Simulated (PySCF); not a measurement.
# PHF2 (SMILES FPF): levels of theory compared

Wanted: a comparison of 3 runs (r2SCAN/STO-6G, wB97X-V/STO-6G, CISD/STO-6G) of PHF2. The job is set up through a Python script.

Program for the calculation: PySCF 2.14.0.

7 further runs of the same task are left out: 2 that didn't finish, 5 set aside as unsound or not needed.

## (1) The system as given

PHF2 has 4 atoms, charge 0, and is taken as a singlet. As SMILES, `FPF`. The F1–P2 distance was set to 2.425 Å, away from the relaxed value. At this shape a bond of the SMILES string is far longer than usual.

Bond lengths: P2–F3 1.617 Å, P2–H4 1.418 Å. Angles: F3–P2–H4 92.6°. A long bond or contact: F1–P2 2.425 Å.

## (2) The energy at r2SCAN/STO-6G (run 1)

Input file input.py:

```python
from pyscf import gto, dft

mol = gto.M(
    atom='''
F      3.423124     2.120879    -0.257148
P     -0.039306    -0.818289    -0.869274
F     -2.224510     1.257575    -0.369706
H     -0.005178    -1.580454     1.700168
''',
    unit='bohr',
    basis='sto-6g',
    verbose=3,
    max_memory=1860,
    spin=0,
    charge=0,
)

ks = dft.RKS(mol, xc='r2scan')
ks.conv_tol = 1e-10
ks.grids.level = 5
ks.kernel()
if not ks.converged:
    ks = ks.newton().run(ks.mo_coeff, ks.mo_occ)

energy = ks.e_tot
print('E = %.10f Eh' % energy)
```

On the command line:

```sh
$ OMP_NUM_THREADS=1 python input.py
```

Output:

```text
converged SCF energy = -539.187181581016
E = -539.1871815810 Eh
```

Wall time 12 s (1 thread of Arm Neoverse V1, shared host); peak memory 0.2 GiB.

## (3) A single-point energy at wB97X-V/STO-6G (run 2)

Input file input.py:

```python
from pyscf import gto, dft

mol = gto.M(
    atom='''
F      3.423124     2.120879    -0.257148
P     -0.039306    -0.818289    -0.869274
F     -2.224510     1.257575    -0.369706
H     -0.005178    -1.580454     1.700168
''',
    charge=0,
    basis='sto-6g',
    verbose=3,
    max_memory=1860,
    unit='bohr',
    spin=0,
)

mf = dft.RKS(mol)
mf.xc = 'wb97x-v'
mf.nlcgrids.level = 1
mf.grids.level = 5
mf.conv_tol = 1e-10
mf.kernel()
if not mf.converged:
    mf = mf.newton().run(mf.mo_coeff, mf.mo_occ)

energy = mf.e_tot
print('E(%s) = %.9f' % ('WB97X-V', energy))
```

On the command line:

```sh
$ OMP_NUM_THREADS=1 python input.py
```

Output:

```text
converged SCF energy = -539.116561132691
E(WB97X-V) = -539.116561133
```

Run time: 27 s. Hardware: 1 thread of Arm Neoverse V1, shared host; peak memory 0.2 GiB.

## (4) The energy at CISD/STO-6G (run 3)

Input file run.py:

```python
from pyscf import gto, scf, ci

mol = gto.Mole()
mol.atom = [
    ('F', (1.811439, 1.122321, -0.136077)),
    ('P', (-0.020800, -0.433020, -0.460000)),
    ('F', (-1.177160, 0.665480, -0.195640)),
    ('H', (-0.002740, -0.836340, 0.899690)),
]
mol.verbose = 3
mol.max_memory = 1860
mol.basis = 'sto-6g'
mol.build()

calc0 = scf.RHF(mol)
calc0.conv_tol = 1e-10
calc0.kernel()
if not calc0.converged:
    calc0 = calc0.newton().run(calc0.mo_coeff, calc0.mo_occ)

cisd = ci.CISD(calc0, frozen=7)
cisd.kernel()
energy = cisd.e_tot
print('Final energy', energy)
```

On the command line:

```sh
$ OMP_NUM_THREADS=1 python run.py
```

Output:

```text
converged SCF energy = -537.841516136922
E(RCISD) = -538.0173582264651  E_corr = -0.1758420895428449
Final energy -538.0173582264651
```

It took 0.88 s on 1 thread of Arm Neoverse V1, shared host; peak memory 0.1 GiB.

## (5) The series

| run | level | nlc grid | integration grid | energy (Eh) | dipole moment (D) of the reference | HOMO energy (eV) | LUMO energy (eV) | wall time |
| --- | --- | --- | --- | --- | --- | --- | --- | --- |
| 1 | r2SCAN/STO-6G | – | 5 | -539.187182 | 2.03 | -1.46 | -0.26 | 12 s |
| 2 | wB97X-V/STO-6G | 1 | 5 | -539.116561 | 1.89 | -6.00 | 2.72 | 27 s |
| 3 | CISD/STO-6G | – | – | -538.017358 | 2.33 | -6.64 | 3.80 | 0.88 s |

## (6) What came out

| quantity | value |
| --- | --- |
| run 3: total energy | -538.01736 Eh |
| run 3: dipole moment (Hartree–Fock density) | 2.33 D |
| run 3: HOMO energy (Hartree–Fock orbitals) | -6.64 eV |
| run 3: LUMO energy (Hartree–Fock orbitals) | 3.80 eV |
| run 3: HOMO–LUMO gap (Hartree–Fock orbitals) | 10.44 eV |
| run 3: correlation energy (7 core orbitals frozen) | -175.8 mEh |

Totals of different functionals can't be ranked against each other. In runs 1, 2, 3 the basis is minimal, so the values are rough. All runs together took 40 s, the longest 27 s.
